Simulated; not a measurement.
Zero-point energy: B3LYP/6-31G* against CCSD(T) for 12 period-3 main-group species (kcal/mol; each level at its own relaxed geometries; where no basis is named, def2-TZVP; correlated levels with the program's default frozen cores; DFT functionals carry a dispersion term only where D3 is named; B3LYP without a tag has the VWN-RPA local term).

```tsv
species	quantity	B3LYP/6-31G*
[AlH2]+, singlet	harmonic zero-point energy	7.50
[SH2F]+, singlet	harmonic zero-point energy	13.38
SiH4, singlet	harmonic zero-point energy	19.66
diphosphane, singlet	harmonic zero-point energy	22.28
[SH3]+, singlet	harmonic zero-point energy	16.63
PH3, singlet	harmonic zero-point energy	15.21
AlH3, singlet	harmonic zero-point energy	11.59
SiH(SiH3), singlet	harmonic zero-point energy	19.16
CHCl, singlet	harmonic zero-point energy	7.05
CH2S, singlet	harmonic zero-point energy	15.62
[H3OSi]+, singlet	harmonic zero-point energy	18.88
F2Si, singlet	harmonic zero-point energy	2.99
```

Q: In which direction, and by how much, should these B3LYP/6-31G* values differ from CCSD(T)?

A: Over these rows B3LYP/6-31G* lies above CCSD(T) in 3 and below it in 8. Mean signed difference -0.01 kcal/mol (median -0.03), mean absolute 0.09 kcal/mol. Range: -0.15 (SiH(SiH3), singlet) to +0.27 ([SH3]+, singlet); the mean absolute value is 0.6 % of the mean CCSD(T) value.

```tsv
species	quantity	B3LYP/6-31G*	CCSD(T)	B3LYP/6-31G* − CCSD(T)
[AlH2]+, singlet	harmonic zero-point energy	7.50	7.41	+0.09
[SH2F]+, singlet	harmonic zero-point energy	13.38	13.43	-0.05
SiH4, singlet	harmonic zero-point energy	19.66	19.77	-0.11
diphosphane, singlet	harmonic zero-point energy	22.28	22.31	-0.02
[SH3]+, singlet	harmonic zero-point energy	16.63	16.36	+0.27
PH3, singlet	harmonic zero-point energy	15.21	15.21	0.00
AlH3, singlet	harmonic zero-point energy	11.59	11.73	-0.14
SiH(SiH3), singlet	harmonic zero-point energy	19.16	19.32	-0.15
CHCl, singlet	harmonic zero-point energy	7.05	7.08	-0.03
CH2S, singlet	harmonic zero-point energy	15.62	15.46	+0.16
[H3OSi]+, singlet	harmonic zero-point energy	18.88	18.93	-0.05
F2Si, singlet	harmonic zero-point energy	2.99	3.00	-0.01
```

CCSD(T) is a level with limits of its own, so these are differences from it and not errors. How the rows were picked: each rests on the lowest structure that CCSD(T) found for a species, here main-group singlets alone, and only if it has the bonds drawn (isomer and cluster sets apart). 39 such values of this class stand on points that pass the checks (modes over 15 cm⁻¹, clear bonding, no singlet with degenerate open orbitals and, where defined, T1 under 0.022 for singlets or 0.03 for open shells and <S²> within 0.1 of the pure value); d metals and atoms beyond krypton are not taken. For 39 of them B3LYP/6-31G* reaches like points (same bonds, angles within 12°, torsions within 30°, angle sums at three-coordinate atoms within 8°) that pass too. These 12, one a species, are a random draw from those not tabulated elsewhere. Differences are taken before rounding.

SiH(SiH3), singlet, CHCl, singlet, CH2S, singlet, F2Si, singlet: The log notes that the restricted HF determinant, a minimum among restricted ones, is lowered by spin polarisation, as is common in HF with low-lying triplets, stretched bonds or diradicals.
CHCl, singlet: The multiplicity was held at 1; other spin states were not compared, and one may lie lower.
